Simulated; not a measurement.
**Molecular dynamics of AlClH₃**

Input file:

```yaml
crystal:
  periodic: [false, false, false]
  atoms:
    - { symbol: Al, position_ang: [-0.000275, -0.002418, 0.017076] }
    - { symbol: Cl, position_ang: [-6.0e-06, -0.002486, 2.581238] }
    - { symbol: H, position_ang: [1.384373, 0.001378, -0.777213] }
    - { symbol: H, position_ang: [-1.384655, 0.001379, -0.777699] }
    - { symbol: H, position_ang: [0.000563, 0.002147, 4.026597] }
magnetization:
  spin_polarized: true
  initial_magnetization: 1
basis:
  gaussian: { orbitals: def2-SVP }
hamiltonian:
  xc: r2scanh
  dispersion: d4
md:
  timestep: 0.5
  n_steps: 200
  ensemble: nve
  temperature: 300.0
  initial_velocities: maxwell_boltzmann
  seed: 3674
```

Launched with:

```bash
$ dft run input.yaml --threads 1 --pin off --max-ram 2048MiB --backend cpu --events-out ev --progress --plain --runs-dir out
```

It starts at the highest image of a converged band. Of that band: A vibrational analysis at the climbing image gives 2 clearly imaginary modes (468i, 354i cm⁻¹): a point of higher order, so a lower path passes nearby.

Output, in part (step lines, the closing report, with atoms numbered from 0):

```
md step     0: t =     0.00 fs  T =   300.0 K  F+E_penalty+E_count = -19158.47490276 eV  E_kin = 0.116334 eV  conserved = -19158.35856876 eV  (35 SCF iters)
md step     1: t =     0.50 fs  T =   296.2 K  F+E_penalty+E_count = -19158.47342658 eV  E_kin = 0.114873 eV  conserved = -19158.35855335 eV  (29 SCF iters)
md step     2: t =     1.00 fs  T =   285.5 K  F+E_penalty+E_count = -19158.46923123 eV  E_kin = 0.110711 eV  conserved = -19158.35852055 eV  (28 SCF iters)
md step     3: t =     1.50 fs  T =   269.1 K  F+E_penalty+E_count = -19158.46282149 eV  E_kin = 0.104347 eV  conserved = -19158.35847474 eV  (28 SCF iters)
md step     4: t =     2.00 fs  T =   248.8 K  F+E_penalty+E_count = -19158.45491009 eV  E_kin = 0.096489 eV  conserved = -19158.35842142 eV  (28 SCF iters)
md step     5: t =     2.50 fs  T =   226.8 K  F+E_penalty+E_count = -19158.44633207 eV  E_kin = 0.087966 eV  conserved = -19158.35836631 eV  (28 SCF iters)
md step     6: t =     3.00 fs  T =   205.4 K  F+E_penalty+E_count = -19158.43795529 eV  E_kin = 0.079641 eV  conserved = -19158.35831465 eV  (28 SCF iters)
md step     7: t =     3.50 fs  T =   186.5 K  F+E_penalty+E_count = -19158.43059547 eV  E_kin = 0.072324 eV  conserved = -19158.35827110 eV  (28 SCF iters)
[... lines left out ...]
Total energy: -19159.35116184 eV, -704.0931685231 hartree
Atom 0 at    -0.003267     0.074705     0.158793 Å, force     0.508459    -0.846317     1.092006 eV/Å
Atom 1 at    -0.001930    -0.147047     2.303122 Å, force     0.039551     0.268287    -0.656055 eV/Å
Atom 2 at     1.390601    -0.178820    -0.541003 Å, force    -0.053420     0.304572    -0.062608 eV/Å
Atom 3 at    -1.402407    -0.001068    -0.471887 Å, force    -0.494588     0.273484    -0.373275 eV/Å
Atom 4 at     0.159861     3.204426     9.472162 Å, force    -0.000001    -0.000027    -0.000068 eV/Å
Dipole moment:     0.001430     0.189716    -0.353946 e Å
```

The steps, from the saved trajectory:

```csv
time (fs),T (K),potential energy less start (eV),conserved less start (meV/atom)
0,300,0.000,0.00
3,205,0.037,0.05
6,175,0.049,0.06
9,287,0.005,0.02
12,297,0.002,0.05
15,373,-0.028,0.06
18,570,-0.105,0.03
21,754,-0.176,0.08
24,1218,-0.356,0.05
27,1813,-0.587,0.00
30,2273,-0.765,0.04
33,2735,-0.945,-0.04
36,2821,-0.978,-0.05
39,2445,-0.832,-0.01
42,1876,-0.611,-0.01
45,1196,-0.347,0.05
48,880,-0.224,0.12
51,1284,-0.381,0.02
54,1850,-0.601,0.01
57,2398,-0.814,-0.01
60,2734,-0.944,-0.05
63,2622,-0.901,0.01
66,2359,-0.799,0.01
69,1959,-0.643,0.01
72,1430,-0.438,0.07
75,1123,-0.319,0.05
78,948,-0.251,0.03
81,868,-0.220,0.09
84,1103,-0.311,0.01
87,1326,-0.398,0.04
90,1602,-0.505,0.05
93,2006,-0.662,0.00
96,2270,-0.764,0.02
99,2487,-0.848,0.01
```

All steps were run. The conserved energy stayed within 0.13 meV per atom of its start (net change -0.02 meV per atom), so the integration is sound. The kinetic energy rose, since the run started high on the potential surface and went downhill. It ends in pieces (AlClH2 + H), so much of that is their flight and rotation, not heat. A run of 0.1 ps of so small a system gives no equilibrium averages.

Between its relaxed ends the band would form Cl2–H5 and break Al1–Cl2. These pairs go: Cl2–H5 1.45 → 7.92 Å, Al1–Cl2 2.56 → 2.16 Å. In the last frame they stand as before the step (other bonds may differ from the relaxed reactants and products). It ends as AlClH2 + H. Pairs count as bonded within 1.25 times the sum of covalent radii (0.12 Å more for H–H).

Last frame:

```xyz
5
Properties=species:S:1:pos:R:3
Al -0.003 0.075 0.159
Cl -0.002 -0.147 2.303
H 1.391 -0.179 -0.541
H -1.402 -0.001 -0.472
H 0.160 3.204 9.472
```

The run took 6.5 min on 1 thread of Intel(R) Xeon(R) Platinum 8488C (Sapphire Rapids) (shared host), peak memory 0.17 GiB.
